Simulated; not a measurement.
Group exchange: HOF + C4H9N → H3NO + C4H7F

Species: HOF (hypofluorous acid) `OF`, singlet; C4H9N (cyclobutylamine) `NC1CCC1`, singlet; H3NO (hydroxylamine) `NO`, singlet; C4H7F `FC1CCC1`, singlet. The partners trade F for NH2: O–F and C–NH2 bonds give way to O–NH2 and C–F.

Shapes, held fixed at every level: PBE0-D4/def2-TZVP. Flexible molecules stand in one conformer, not always the lowest. Programs: an electronic-structure code. The zero-point and thermal change to 298 K, harmonic and unscaled (PBE0-D4/def2-TZVP), is +3.8 kJ/mol.

**Question.** Estimate ΔH(298 K) of this reaction.

**Answer.** The highest level, CCSD(T)/CBS estimate, gives ΔH(298 K) = -186.2 kJ/mol; the levels span -197.5 to -177.3. The column of differences is taken from that level and isn't an error. No measured value is set beside it here. The CBS estimate extrapolates MP2 from def2-TZVPP and def2-QZVPP and adds CCSD(T) − MP2 in the triple-zeta set, cores frozen. Core time is wall time times threads, on shared x86 and Arm servers, and rough.

| level | kind | ΔH(298 K) (kJ/mol) | less CCSD(T)/CBS estimate | core time (sum over the molecules) |
| --- | --- | --- | --- | --- |
| B3LYP-D4/def2-TZVPP | global hybrid | -183.3 | +2.9 | 34 s |
| BHLYP-D4/def2-TZVPP | global hybrid | -197.5 | -11.3 | 21 s |
| B2PLYP/def2-TZVPP | double hybrid | -188.4 | -2.2 | 42 s |
| CCSD(T)/def2-SVP | coupled cluster or CI | -177.3 | +8.9 | 37 s |
| CCSD/def2-SVP | coupled cluster or CI | -183.2 | +3.0 | – |
| CCSD/def2-TZVPP | coupled cluster or CI | -188.7 | -2.5 | – |
| CCSD(T)/CBS estimate | coupled cluster or CI | -186.2 | 0.0 | 20 min |

Time and hardware: 24 of the runs behind this (inputs of 3 to 14 atoms) took 0.25 s to 3.5 min of wall time each (median 2.6 s), on 2 to 4 threads of AMD EPYC 7R13 or Arm Neoverse V1 (where recorded). For example: CCSD(T)/def2-SVP single point (4 runs), 0.25 to 7 s each; PBE0-D4/def2-TZVP vibrational analysis (4 runs), 3.3 s to 3.1 min each. This isn't a like-for-like benchmark. Some hosts were shared, so the times are rough. The program was a development build.
